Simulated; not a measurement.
Coupled-cluster run, CH₆N₂O₂, SMILES `NC(N)(O)O`.

```yaml
crystal:
  periodic: [false, false, false]
  atoms:
    - {symbol: N, position_ang: [-0.646112, 1.095357, -0.224203]}
    - {symbol: C, position_ang: [0.152107, -0.103286, -0.199878]}
    - {symbol: N, position_ang: [0.015260, -0.674264, 1.115321]}
    - {symbol: O, position_ang: [1.454424, 0.237824, -0.576238]}
    - {symbol: O, position_ang: [-0.201027, -1.081534, -1.133878]}
    - {symbol: H, position_ang: [-0.721017, 1.416469, -1.181738]}
    - {symbol: H, position_ang: [-1.577159, 0.900611, 0.121956]}
    - {symbol: H, position_ang: [0.704748, -1.407963, 1.224355]}
    - {symbol: H, position_ang: [0.184713, 0.031730, 1.820630]}
    - {symbol: H, position_ang: [1.617107, 1.112186, -0.210331]}
    - {symbol: H, position_ang: [-0.917544, -1.584128, -0.735296]}
basis:
  gaussian: {orbitals: def2-TZVPP}
correlation: {method: ccsd_t}
output: {orbitals: {seedname: orbitals}}
```

```sh
$ dft run in.yaml --threads 4 --pin off --events-out ev --progress --plain --max-ram 10444MiB
```

The program prints (abridged):

```
Functional definition: HF
1468 factors; integrals over basis functions are off by at most 9.9e-4 eV
mean field evaluation 1: about -8161.0531 eV, gradient 5.4e1 eV
mean field evaluation 2: about -8161.3239 eV, gradient 5.4e1 eV
mean field evaluation 4: about -8166.8025 eV, gradient 4.0e0 eV
mean field evaluation 8: about -8166.8613 eV, gradient 3.2e-1 eV
mean field -8166.86169149 eV, -300.1266314648 hartree, gradient 3.2e-6 eV, S^2 0.000000; 0 other end points of the search recorded, 0 dependent functions left out
5 core orbitals not correlated: weight in the atoms' cores, before any rotation towards them, 1.000 or more for the frozen orbitals, at most 0.000 for the correlated occupied ones
reference -8166.86169149 eV, -300.1266314648 hartree; 16, 16 occupied and 218, 218 virtual orbitals, 1468 factors
second order -29.33248297 eV of doubles, -0.00000000 eV of singles
cycle   1  -29.18105480 eV  change    1.5e-1 eV  update   9.9e-2
cycle   2  -29.78816604 eV  change   -6.1e-1 eV  update   2.7e-2
cycle   3  -29.91449676 eV  change   -1.3e-1 eV  update   1.3e-2
cycle   4  -29.90192349 eV  change    1.3e-2 eV  update   2.6e-3
cycle   5  -29.90190758 eV  change    1.6e-5 eV  update   1.1e-3
cycle   6  -29.90254075 eV  change   -6.3e-4 eV  update   3.4e-4
cycle   7  -29.90231898 eV  change    2.2e-4 eV  update   1.2e-4
cycle   8  -29.90223916 eV  change    8.0e-5 eV  update   3.9e-5
cycle   9  -29.90223637 eV  change    2.8e-6 eV  update   1.4e-5
perturbative correction -1.14438415 eV, -0.0420553419 hartree
Total energy: -8197.90831202 eV, -301.2675737249 hartree
```

Run time 2.4 min (4 threads of an Arm Neoverse V2 on a shared host); peak host memory 5.1 GiB.

The correlation energy is -31.047 eV, 3.7 % of it from (T); the T1 diagnostic reads 0.0103.
